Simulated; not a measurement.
# CH₆AlF: search for a transition state

Is there a first-order saddle for this four-centre ligand exchange, which should form Al1–F6, C2–H5 and break Al1–C2, H5–F6, and which two structures does it connect?

Computed with an electronic-structure code, Gaussian basis. Level: PBE0-D4, def2-SVP first, then def2-TZVP.

31 further runs of the same task are left out: 31 set aside as unsound or not needed.

## (1) The system as given

The guess: 9 atoms, charge 0, spin multiplicity 1.

Atoms are counted from 1 here; the program's logs count them from 0.

Bond lengths: Al1–C2 2.290 Å, Al1–H3 1.537 Å, Al1–H4 1.539 Å, Al1–H5 1.811 Å, Al1–F6 2.108 Å, C2–H7 1.092 Å, C2–H8 1.103 Å, C2–H9 1.091 Å. Angles: C2–Al1–H3 121.8°, C2–Al1–H4 109.3°, C2–Al1–H5 37.6°, C2–Al1–F6 72.6°, H3–Al1–H4 117.9°, H3–Al1–H5 120.8°, H3–Al1–F6 108.9°, H4–Al1–H5 121.1°, H4–Al1–F6 118.6°, H5–Al1–F6 35.1°, Al1–C2–H7 124.0°, Al1–C2–H8 80.3°, Al1–C2–H9 124.3°, H7–C2–H8 105.2°, H7–C2–H9 107.9°, H8–C2–H9 105.8°.

Coordinates:

```csv
atom,x (Å),y (Å),z (Å)
Al1,-0.3480,-1.1650,0.1734
C2,-0.0032,1.0838,-0.0905
H3,-1.0547,-2.0083,-0.8993
H4,-0.6680,-1.4615,1.6489
H5,0.9145,0.0498,-0.2836
F6,1.6666,-0.8985,-0.3873
H7,0.5558,1.7030,0.6141
H8,-1.0431,1.0966,0.2760
H9,-0.0198,1.6001,-1.0517
```

Distances that are to change: Al1–F6 2.11 Å, C2–H5 1.40 Å, Al1–C2 2.29 Å, H5–F6 1.21 Å.

## (2) Relaxing the guess with the reacting distances held

Input file hold/in.yaml:

```yaml
crystal:
  periodic: [false, false, false]
  atoms:
    - {symbol: Al, position_ang: [-0.348000, -1.165000, 0.173400]}
    - {symbol: C, position_ang: [-0.003200, 1.083800, -0.090500]}
    - {symbol: H, position_ang: [-1.054700, -2.008300, -0.899300]}
    - {symbol: H, position_ang: [-0.668000, -1.461500, 1.648900]}
    - {symbol: H, position_ang: [0.914500, 0.049800, -0.283600]}
    - {symbol: F, position_ang: [1.666600, -0.898500, -0.387300]}
    - {symbol: H, position_ang: [0.555800, 1.703000, 0.614100]}
    - {symbol: H, position_ang: [-1.043100, 1.096600, 0.276000]}
    - {symbol: H, position_ang: [-0.019800, 1.600100, -1.051700]}
basis:
  gaussian: {orbitals: def2-SVP}
hamiltonian: {xc: pbe0, dispersion: d4}
relax: {f_tol: 0.08, max_steps: 120, escape_saddle: false, constraints: [{distance: [0, 5]}, {distance: [1, 4]}, {distance: [0, 1]}, {distance: [4, 5]}]}
```

The command line of these runs was not kept.

Further steps of the session: Force constants to start from; Saddle search in the small basis; Saddle search in triple zeta; Checking the order of the point; Relaxing after a step of 0.30 Å one way along the mode; Relaxing after a step of 0.30 Å the other way along the mode.

Q: Predict the outcome of this session. Wanted: imaginary mode; barrier from the start side; barrier from the end side; energy of the step; pairs that change; zero-point energy at the saddle.

**Answer**, as computed:

| quantity | value |
| --- | --- |
| imaginary mode | 437i cm⁻¹ |
| barrier from the start side | 6.4 kJ/mol |
| barrier from the end side | 174.7 kJ/mol |
| energy of the step | -168.4 kJ/mol |
| pairs that change | Al1–F6 tightened, C2–H5 formed, Al1–C2 broken, H5–F6 broken |
| zero-point energy at the saddle | 1.607 eV |

What this shows: The point has a single imaginary mode (437i cm⁻¹), as a transition state must. Going downhill both ways gives the intended start and end. At PBE0-D4/def2-TZVP the electronic barrier is 6.4 kJ/mol, about 3 kT at 298 K, and the step runs 168.4 kJ/mol downhill. A step off the saddle overshot and began above it in energy, so the link to its end is likely but not proven. Lower complexes than these ends may exist.

Time and hardware: 136 of the runs behind this (inputs of 2 to 9 atoms) needed 0.49 s to 4.1 min of wall time each (median 6 s), on 2 threads (processor not recorded). For example: PBE0-D4/def2-TZVP relaxation (4 runs, 2 to 7 atoms), 2.6 to 17 s each; PBE0-D4/def2-SVP (2 runs, 9 atoms), 20 s to 2.7 min each; PBE0-D4/def2-TZVP vibrational analysis (7 runs, 2 to 9 atoms), 6 s to 4.1 min each; PBE0-D4/def2-TZVP (2 runs, 9 atoms), 2.1 to 2.4 min each. This isn't a like-for-like benchmark. The program was a development build.
